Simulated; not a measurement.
The input, for the program:

```yaml
crystal:
  periodic: [false, false, false]
  atoms:
    - {symbol: Si, position_ang: [0.000000, 0.000000, 0.000000]}
    - {symbol: B, position_ang: [0.000000, 0.000000, 2.094900]}
basis:
  gaussian: {orbitals: STO-3G}
total_charge: 1
magnetization: {spin_polarized: false}
correlation: {method: mrci, electrons: all}
output: {forces: true}
```

```sh
$ dft run in.yaml --threads 1 --pin off --events-out ev --progress --plain --max-ram 2393MiB
```

(1) One thing in this input was set wrong on purpose, beside settings that are merely unusual. What is the gravest fault, and what does the program do?

Answers

(1) A method name that the input doesn't accept. How the run ends: refused.
```
Error: YAML parse error: error: line 10 column 23: unknown variant `mrci`, expected one of mp2, rpa, ccsd, ccsd_t, bccd, bccd_t, ccsdt, ccsdt_q, ccsdt_q_b, ccsdtq, fci, sc_nevpt2, fic_nevpt4_sd, fic_mrcisd_q, fic_mrcisd_q_relaxed
  --> <input>:10:23
   |
 8 | total_charge: 1
 9 | magnetization: {spin_polarized: false}
10 | correlation: {method: mrci, electrons: all}
   |                       ^ unknown variant `mrci`, expected one of mp2, rpa, ccsd, ccsd_t, bccd, bccd_t, ccsdt, ccsdt_q, ccsdt_q_b, ccsdtq, fci, sc_nevpt2, fic_nevpt4_sd, fic_mrcisd_q, fic_mrcisd_q_relaxed
11 | output: {forces: true}
   |
```

Cost: the CCSD(T)/STO-3G run behind this (2 atoms in its input) lasted 0.03 s of wall time on one thread of Arm Neoverse V2. The host was shared, and the program was a development build.
